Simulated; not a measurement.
# BN (singlet): the correlation ladder at distance B1–N2 = 1.516 Å, 6-31G

Aim: climb from Hartree-Fock through coupled cluster and multireference methods for BN (singlet) at one geometry and basis, and see what each rung misses.

The runs use an electronic-structure code, Gaussian basis; 6-31G, core rule «outside noble gas», up to 2 orbitals frozen.

To be run: UHF; CCSD(T) on RHF; CCSD(T) on UHF; BCCD(T) on RHF; CISD; CCSDT(Q) on RHF; CCSDT(Q) on UHF; CISDTQ; CCSDTQ on RHF; CCSDTQ on UHF; CASSCF and MRCISD+Q, 2 electrons in 2 orbitals; CASSCF and NEVPT2, 2 electrons in 2 orbitals; CASSCF and MRCISD+Q, 8 electrons in 8 orbitals; CASSCF and NEVPT2, 8 electrons in 8 orbitals; Full CI.

23 further runs of the same task are left out: 2 for a known fault of the program, 16 that didn't finish, 5 set aside as unsound or not needed.

## Step 1: The geometry

The geometry derives from a PBE0/def2-TZVP stationary point (not a proven minimum). One bond is set to the value named and the two fragments are kept rigid.

2 atoms, charge 0, spin multiplicity 1.

Atoms are counted from 1 here; the program's logs count them from 0.

Bond lengths: B1–N2 1.516 Å.

As a file:

```xyz
2

B     0.0000    0.0000    0.0000
N     0.0000    0.0000    1.5160
```

## Step 2: UHF

The input, in.yaml:

```yaml
crystal:
  periodic: [false, false, false]
  atoms:
    - {symbol: B, position_ang: [0.000000, 0.000000, 0.000000]}
    - {symbol: N, position_ang: [0.000000, 0.000000, 1.516000]}
basis:
  gaussian: {orbitals: 6-31G}
magnetization: {spin_polarized: true, initial_magnetization: 0}
hamiltonian: {xc: hf}
output: {orbitals: {seedname: orbitals}}
```

Started as:

```sh
dft run in.yaml --threads 1 --pin off --events-out ev --progress --plain --max-ram 2393MiB
```

The runs that follow: CCSD(T) on RHF; CCSD(T) on UHF; BCCD(T) on RHF; CISD; CCSDT(Q) on RHF; CCSDT(Q) on UHF; CISDTQ; CCSDTQ on RHF; CCSDTQ on UHF; CASSCF and MRCISD+Q, 2 electrons in 2 orbitals; CASSCF and NEVPT2, 2 electrons in 2 orbitals; CASSCF and MRCISD+Q, 8 electrons in 8 orbitals; CASSCF and NEVPT2, 8 electrons in 8 orbitals; Full CI.

Before running them: what should the planned runs give, taken together? Wanted: FCI from the RHF energy; RMP2 from FCI; RCCSD from FCI; RCCSD(T) from FCI; RCCSDT(Q) from FCI; NEVPT2 valence from FCI; MRCISD+Q valence from FCI; T1 diagnostic; effectively unpaired electrons.

The runs gave:

| quantity | value |
| --- | --- |
| FCI from the RHF energy | -6.3403 eV |
| RMP2 from FCI | +22.44 kcal/mol |
| RCCSD from FCI | +14.74 kcal/mol |
| RCCSD(T) from FCI | +0.12 kcal/mol |
| RCCSDT(Q) from FCI | -1.51 kcal/mol |
| NEVPT2 valence from FCI | +7.50 kcal/mol |
| MRCISD+Q valence from FCI | +0.61 kcal/mol |
| levels within 1 kcal/mol (43 meV) | RCCSD(T), BCCD(T), RCCSDT, RCCSDTQ, MRCISD+Q valence |
| T1 diagnostic | 0.087 |
| effectively unpaired electrons | 0.79 |

What this shows: RCCSD(T) lands +0.12 kcal/mol from the yardstick (0.1 % of the correlation energy). BCCD(T), RCCSDT(Q) fall below full CI, which methods that aren't variational can do. The occupations show some static correlation. Of the multireference levels listed MRCISD+Q valence comes nearest in total energy (+0.61 kcal/mol), which doesn't show that its space is the better one. Coupled cluster took another determinant than the lowest Hartree-Fock one. These misses are within one basis, not against nature.

Cost: 15 timed runs behind this (inputs of 2 atoms) took 0.24 to 21 s of wall time each (median 1.1 s), on one thread of Arm Neoverse V2. For example: BCCD(T)/6-31G, 0.54 s; CCSD(T)/6-31G (2 runs), 0.51 to 1.4 s each; CCSDT(Q)/6-31G (2 runs), 0.84 to 3.6 s each; CCSDTQ/6-31G (2 runs), 3.5 to 21 s each. This isn't a like-for-like benchmark. The hosts were shared, and the program was a development build.
